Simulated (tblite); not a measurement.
# GFN2-xTB run of C2H3FN2 (SMILES FC1=NCN1)

What is the energy change on altering one bond length of C2H3FN2 at GFN2-xTB? 

The calculation is run with tblite 0.8.0.

27 further runs of the same task are left out: 27 set aside as unsound or not needed.

### Step 1. The system as given

C2H3FN2: 8 atoms, total charge 0, spin state singlet. As SMILES, `FC1=NCN1`. Geometry: relaxed at GFN2-xTB.

Bond lengths: F1–C2 1.313 Å, C2–N3 1.284 Å, N3–C4 1.472 Å, C2–N5 1.363 Å, C4–N5 1.475 Å, C4–H6 1.088 Å, C4–H7 1.088 Å, N5–H8 1.007 Å. Some angles: F1–C2–N3 132.1°, F1–C2–N5 126.1°, N3–C2–N5 101.7°, C2–N3–C4 86.3°, N3–C4–N5 88.3°, C2–N5–C4 83.4°, N3–C4–H6 113.9°, N3–C4–H7 112.9°, N5–C4–H6 113.5°, N5–C4–H7 114.9°.

### Step 2. Energy and gradient at GFN2-xTB

The input, xtb_job.py:

```python
# GFN2-xTB energy and gradient with ASE
import json
import numpy as np
from ase import Atoms
from ase.units import Bohr
from tblite.ase import TBLite
from ase.units import Hartree
from ase.units import Debye

mol = Atoms(["F", "C", "N", "C", "N", "H", "H", "H"], positions=Bohr * np.array([
    [-3.509675, -2.616647, -0.450964],
    [-1.420432, -1.366083, 0.026267],
    [0.584700, -1.956037, 1.260391],
    [1.534703, 0.565028, 0.565217],
    [-0.936926, 1.082737, -0.612593],
    [1.944509, 1.775530, 2.176265],
    [3.119522, 0.491404, -0.742058],
    [-1.316421, 2.024086, -2.222507],
]))
start = mol.get_positions()

mol.calc = TBLite(method="GFN2-xTB", accuracy=0.1, spin_polarization=1.0, verbosity=0)
print(f"Potential energy: {mol.get_potential_energy() / Hartree:.6f} Eh")
print(f"Dipole: {np.linalg.norm(mol.get_dipole_moment()) / Debye:.4f} D")
for a, q in zip(mol, mol.get_charges()):
    print(f"{a.symbol}{a.index + 1} {q:+.4f}")
print("Forces (eV/angstrom):")
for a, F in zip(mol, mol.get_forces()):
    print(f"{a.symbol:<2} {F[0]:11.6f} {F[1]:11.6f} {F[2]:11.6f}")
json.dump(dict(energy=mol.get_potential_energy(), forces=mol.get_forces().tolist(), dipole=mol.get_dipole_moment().tolist(), charges=mol.get_charges().tolist(),
               symbols=mol.get_chemical_symbols(), start=start.tolist(), final=mol.positions.tolist()), open("results.json", "w"))
```

Started as:

```sh
python xtb_job.py
```

The program printed:

```text
Potential energy: -16.337735 Eh
Dipole: 3.9486 D
F1 -0.1834
C2 +0.3410
N3 -0.3214
C4 +0.0924
N5 -0.2325
H6 +0.0716
H7 +0.0608
H8 +0.1715
Forces (eV/angstrom):
F    -0.002394   -0.000309   -0.001792
C     0.003515    0.009317   -0.005787
N     0.000682    0.000112    0.009410
C    -0.001723   -0.003664   -0.005054
N    -0.002089   -0.020193    0.021280
H    -0.000038    0.000202    0.001095
H     0.003848    0.002840   -0.003664
H    -0.001800    0.011695   -0.015489
```

It took 0.23 s on 1 thread of Intel Xeon at 2.70GHz, shared host.

### Step 3. The distorted shape

The input, xtb_job.py:

```python
import json
import numpy as np
from tblite.interface import Calculator

symbols = ["F", "C", "N", "C", "N", "H", "H", "H"]
numbers = np.array([9, 6, 7, 6, 7, 1, 1, 1])
positions = np.array([
    [-1.827111, -1.459406, -0.110824],
    [-0.721531, -0.797636, 0.141716],
    [0.339539, -1.109826, 0.794786],
    [0.842259, 0.224264, 0.426916],
    [-0.465671, 0.498224, -0.196354],
    [1.059119, 0.864834, 1.279446],
    [1.680909, 0.185304, -0.264864],
    [-0.696620, 1.071100, -1.176100],
]) / 0.52917721  # angstrom to bohr

xtb = Calculator("GFN2-xTB", numbers, positions, charge=0, uhf=0)
xtb.set("accuracy", 0.1)
xtb.add("spin-polarization", 1.0)
res = xtb.singlepoint()

print(f"E(total): {res.get('energy') * 2625.4996:.8f} kJ/mol")
eps = np.atleast_2d(res.get("orbital-energies")) * 27.211386
occ = np.atleast_2d(res.get("orbital-occupations"))
filled = occ.sum(axis=0) if eps.shape[0] == 1 else occ[0]
homo = np.nonzero(filled > 0.5)[0].max()
print("  MO   occupation   energy/eV")
for i in range(max(0, homo - 4), min(eps.shape[1], homo + 5)):
    print(f"{i + 1:4d} {filled[i]:10.4f} {eps[0, i]:12.4f}")
mu = res.get("dipole") * 2.541746
print(f"dipole: {np.linalg.norm(mu):.4f} D, components " + " ".join(f"{c:.4f}" for c in mu))
q = res.get("charges")
g = res.get("gradient")
print("atom     charge      dE/dx        dE/dy        dE/dz   (Eh/bohr)")
for i, s in enumerate(symbols):
    print(f"{s:<2}{i + 1:<3} {q[i]:9.4f} {g[i, 0]:12.7f} {g[i, 1]:12.7f} {g[i, 2]:12.7f}")
print(f"gradient norm {np.linalg.norm(g):.6f} Eh/bohr")
out = {k: np.asarray(res.get(k)).tolist() for k in ("energy", "gradient", "charges", "dipole", "orbital-energies", "orbital-occupations")}
out.update(symbols=symbols, positions=(positions * 0.529177210903).tolist())
json.dump(out, open("results.json", "w"))
```

Started as:

```sh
python xtb_job.py
```

The program printed:

```text
------------------------------------------------------------
  cycle        total energy    energy error   density error
------------------------------------------------------------
      1     -16.12352516633  -1.6255901E+01   1.5786681E-01
      2     -16.28397852377  -1.6045336E-01   7.8091125E-02
      3     -16.32024485188  -3.6266328E-02   3.9284197E-02
      4     -16.32483136478  -4.5865129E-03   1.3414107E-02
      5     -16.32576548292  -9.3411814E-04   4.0761665E-03
      6     -16.32578967862  -2.4195704E-05   1.2510564E-03
      7     -16.32580087903  -1.1200402E-05   4.6588211E-04
      8     -16.32580188949  -1.0104667E-06   1.7387595E-04
      9     -16.32580216187  -2.7237581E-07   4.4349826E-05
     10     -16.32580217308  -1.1215807E-08   1.6491296E-05
     11     -16.32580217319  -1.0972911E-10   1.3598020E-06
------------------------------------------------------------

 total:                                   0.005 sec
E(total): -42863.38707540 kJ/mol
  MO   occupation   energy/eV
  10     1.0000     -14.0314
  11     1.0000     -13.6477
  12     1.0000     -12.6005
  13     1.0000     -11.5336
  14     1.0000     -11.0736
  15     0.0000      -6.4175
  16     0.0000      -3.2629
  17     0.0000      -0.4159
  18     0.0000       0.8102
dipole: 3.9061 D, components 0.8702 3.1651 -2.1172
atom     charge      dE/dx        dE/dy        dE/dz   (Eh/bohr)
F 1     -0.1832   -0.0001183    0.0003670   -0.0002049
C 2      0.3427    0.0019769   -0.0018671    0.0049420
N 3     -0.3183    0.0009514   -0.0033379   -0.0003600
C 4      0.0938   -0.0012131   -0.0004572    0.0022389
N 5     -0.2239    0.0131281   -0.0301571    0.0515437
H 6      0.0716   -0.0000289   -0.0001724   -0.0000283
H 7      0.0609   -0.0002303    0.0000187   -0.0000185
H 8      0.1563   -0.0144659    0.0356060   -0.0581129
gradient norm 0.092971 Eh/bohr
```

Wall time 0.21 s (1 thread of Intel Xeon at 2.70GHz, shared host).

### Step 4. Outcome

Level: GFN2-xTB.

| quantity | value |
| --- | --- |
| first shape: total energy | -16.33773 Eh |
| first shape: dipole moment | 3.95 D |
| first shape: largest force on an atom | 0.029 eV/Å |
| distorted shape: total energy | -16.32580 Eh |
| distorted shape: dipole moment | 3.91 D |
| distorted shape: HOMO energy | -11.07 eV |
| distorted shape: LUMO energy | -6.42 eV |
| distorted shape: HOMO–LUMO gap | 4.66 eV |
| distorted shape: largest force on an atom | 3.583 eV/Å |
| energy change with the N5–H8 bond stretched from 1.007 to 1.158 Å | 0.325 eV |

In words: With the N5–H8 bond stretched from 1.007 to 1.158 Å the energy rises by 0.32 eV (7.5 kcal/mol). Mulliken charges (first shape) run from -0.32 on N3 to +0.34 on C2.
